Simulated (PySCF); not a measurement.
One of the candidates below gave these computed data.

All candidates are C8H6N2.

* Triplet: lowest triplet excitation (Tamm–Dancoff): 3.22 eV [TDA CAM-B3LYP/def2-SVPD]
* UV, strongest line: among the 8 lowest singlet transitions: S8 at 6.40 eV (194 nm, f = 1.161) [TDDFT CAM-B3LYP/def2-SVPD]
* Rotational structure: rotational constants A, B, C: 3.312, 1.253, 0.909 GHz [GFN2-xTB]
* Polarisability: 101.8 au [CAM-B3LYP/def2-SVPD]
* UV, first state: lowest singlet excitation: 3.62 eV (343 nm, f = 0.000) [TDDFT CAM-B3LYP/def2-SVPD]
* Dipole: 5.24 D [CAM-B3LYP/def2-SVPD]

Electronic properties: PySCF, gas phase, density fitting. Levels stand in brackets. Geometry: GFN2-xTB; no solvent, vibrations or thermal averaging.

Task: Which candidate is it?
A. `c1ccc2cnncc2c1`
B. `C=Cc1cc(C#N)ccn1`
C. `c1cnc2ncccc2c1`
D. `N#C[C@@]12CC=C[C@]1(C#N)C2`

Result: A. It is `c1ccc2cnncc2c1`. Numbering: `[cH:1]1[cH:2][cH:3][c:4]2[cH:5][n:6][n:7][cH:8][c:9]2[cH:10]1`. Its formula, C8H6N2, gives 7 degrees of unsaturation: 2 rings and 5 π bonds in the structure found (Kekulé form). The optimised geometry has point group C2v and is an asymmetric top.

The others, at the same levels:
- `c1cnc2ncccc2c1` fails: its computed lowest singlet excitation is 4.10 eV (302 nm, f = 0.000) (against 3.62 eV), lowest triplet excitation (Tamm–Dancoff) is 3.44 eV (against 3.22 eV) and static isotropic polarisability is 103.7 au (against 101.8 au).
- `N#C[C@@]12CC=C[C@]1(C#N)C2` fails: its computed lowest singlet excitation is 6.40 eV (194 nm, f = 0.082) (against 3.62 eV), lowest triplet excitation (Tamm–Dancoff) is 4.20 eV (against 3.22 eV) and static isotropic polarisability is 90.7 au (against 101.8 au).
- `C=Cc1cc(C#N)ccn1` fails: its computed lowest singlet excitation is 4.46 eV (278 nm, f = 0.002) (against 3.62 eV), strongest line among the 8 lowest singlet transitions is S5 at 6.12 eV (203 nm, f = 0.786) (against S8 at 6.40 eV) and static isotropic polarisability is 107.4 au (against 101.8 au).

Each candidate is one conformer, not necessarily the lowest. Dipoles, sizes and rotational constants follow the conformer. The torsions of the flexible species, by atom-mapped SMILES:
- `[CH2:1]=[CH:2][c:3]1[cH:4][c:5]([C:6]#[N:7])[cH:8][cH:9][n:10]1`: C1–C2–C3–C4 180°

The conformers of `N#C[C@@]12CC=C[C@]1(C#N)C2` aren't listed.

Cost: 4 timed runs behind this (TDDFT CAM-B3LYP/def2-SVPD; inputs of 16 atoms) took 54 to 81 s of wall time each, on one thread (processor not recorded).
